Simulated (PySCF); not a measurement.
Screening by computed properties: pick the candidate that meets the target.

Each SMILES stands for a single optimised conformer of the isolated species, non-relativistic unless stated. Electronic properties by PySCF.

The conformers computed, where there is a choice (atom-mapped SMILES and torsion angles):
- `[F:1][CH:2]([F:3])[O:4][BH2-:5][PH3+:6]`: F1–C2–O4–B5 -67°, C2–O4–B5–P6 75°

The conformers of `O=[S@@]1[C@@H]2CC[C@H]1[C@@H](C(F)(F)F)C2` and `B1OCC[C@H](C2CCC2)O1` aren't listed.

Task: Wanted: lowest triplet excitation (Tamm–Dancoff) below 6.5 eV (TDA CAM-B3LYP/def2-SVPD) and static isotropic polarisability below 50 au (CAM-B3LYP/def2-SVPD), at PBE0-D3(BJ)/def2-SVP geometries. Which candidate meets both?
A. `C[NH2]->[Ga]([Cl])([Cl])[Cl]` (CH5Cl3GaN)
B. `BC` (CH5B)
C. `O=[S@@]1[C@@H]2CC[C@H]1[C@@H](C(F)(F)F)C2` (C7H9F3OS)
D. `B1OCC[C@H](C2CCC2)O1` (C7H13BO2)
E. `[BH2-](OC(F)F)[PH3+]` (CH6BF2OP)

Result: B. Computed values:
```csv
species,lowest triplet excitation (Tamm–Dancoff),static isotropic polarisability
O=[S@@]1[C@@H]2CC[C@H]1[C@@H](C(F)(F)F)C2 (C7H9F3OS),5.00 eV,99.4 au
BC (CH5B),5.16 eV,29.8 au
C[NH2]->[Ga]([Cl])([Cl])[Cl] (CH5Cl3GaN),6.45 eV,89.6 au
[BH2-](OC(F)F)[PH3+] (CH6BF2OP),6.61 eV,63.1 au
B1OCC[C@H](C2CCC2)O1 (C7H13BO2),7.14 eV,96.9 au
```

Timing: 5 timed runs behind this (TDDFT CAM-B3LYP/def2-SVPD; inputs of 7 to 23 atoms) took 9.5 s to 9.3 min of wall time each (median 1.7 min), on 1 to 2 threads of various Arm Neoverse and Intel Xeon processors. The hosts were shared with other jobs, which can slow a run.
